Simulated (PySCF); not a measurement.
A series of derivatives of methane

Parent skeleton `[CH4:1]`; one hydrogen on atom 1 is replaced by X. Hydrogens on one atom are averaged.

All values are calculated (PySCF 2.14): shielding tensors at PBE0/pcSseg-1 (GIAO), GFN2-xTB structure. Gas phase, non-relativistic, single conformer, averaged over atoms made equivalent by symmetry, fast rotation or ring inversion.

Chemical shifts δ = σref − σ; TMS for 13C (σref 186.93) and 1H (σref 31.72), all at this level.

Parent (X = H): C1 -5.5, H(C1) 0.24 ppm. Effects are Δδ = δ(X) − δ(H), positive for deshielding.

Known members:
```json
{"X": "ethynyl", "C1": "+9.8", "H(C1)": "+1.72"}
{"X": "Cl", "C1": "+36.8", "H(C1)": "+2.88"}
{"X": "NHCHO", "C1": "+29.7", "H(C1)": "+2.88"}
{"X": "N-pyrrolidinyl", "C1": "+48.7", "H(C1)": "+2.08"}
{"X": "CH2SiH3", "C1": "+18.4", "H(C1)": "+0.94"}
```

Four more derivatives gave (Δδ, ppm):
| compound | C1 | H(C1) |
| --- | --- | --- |
| 1 | +23.6 | +2.30 |
| 2 | +50.9 | +2.56 |
| 3 | +61.6 | +3.74 |
| 4 | +47.6 | +2.63 |

Their substituents are OCF3, SCF3, SO2CF3, SO3H. Which is which?

Answers

1: X = SCF3 (CSC(F)(F)F); 2: X = SO3H (CS(=O)(=O)O); 3: X = OCF3 (COC(F)(F)F); 4: X = SO2CF3 (CS(=O)(=O)C(F)(F)F).

Time and hardware: 10 timed runs behind this (PBE0/pcSseg-1 NMR shielding; inputs of 5 to 17 atoms) took 1 to 25 s of wall time each (median 7.2 s), on one thread of Intel Xeon Platinum 8259CL (where recorded). Some hosts were shared with other jobs.
